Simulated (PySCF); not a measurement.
Consider 1-propanethiol, `CCCS` (C3H8S). Coordinates in Å; atoms count from 1 in this order:
```
C    -1.5776   -0.1581   -0.0422
C    -0.1090   -0.5387    0.0701
C     0.8215    0.6128   -0.2748
S     2.5902    0.1909   -0.2396
H    -1.8346    0.1520   -1.0678
H    -1.8301    0.6785    0.6290
H    -2.2302   -1.0037    0.2219
H     0.1214   -1.3905   -0.5907
H     0.1117   -0.8834    1.0953
H     0.6377    1.4818    0.3774
H     0.6451    0.9545   -1.3077
H     2.6541   -0.0989    1.0782
```

These are calculated values, ωB97X-D3(BJ)/ma-def2-TZVP in PySCF (grid level 2) at geometries from PBE0-D3(BJ)/def2-SVP. The prefix ma- adds one diffuse s and one diffuse p function on all atoms but H. Thermal corrections: PBE0-D3(BJ)/def2-SVP frequencies, unscaled, ideal gas at 298.15 K and 1 bar, quasi-RRHO entropy.

**Question.** What are the vertical and the adiabatic ionisation energy for forming the radical cation?

**Answer.** 9.27 eV vertical and 9.16 eV adiabatic, the latter with zero-point energy.

**Question.** Where does the unpaired spin of the relaxed radical cation sit?

**Answer.** S4 (thiol sulfur) 0.93 (intrinsic atomic orbital populations).

**Question.** How far is −ε(HOMO) from the vertical value by ΔSCF?

**Answer.** −ε(HOMO) = 9.26 eV, which is 0.02 eV below the ΔSCF value.

Differences come from unrounded values, so a last digit can differ from that of the printed terms.

Cost: the PySCF run behind this (12 atoms in its input) took 7.8 min of wall time on one thread of Intel Xeon Platinum 8488C, with a peak memory of 0.77 GiB. The host was shared with other jobs, which can slow a run.
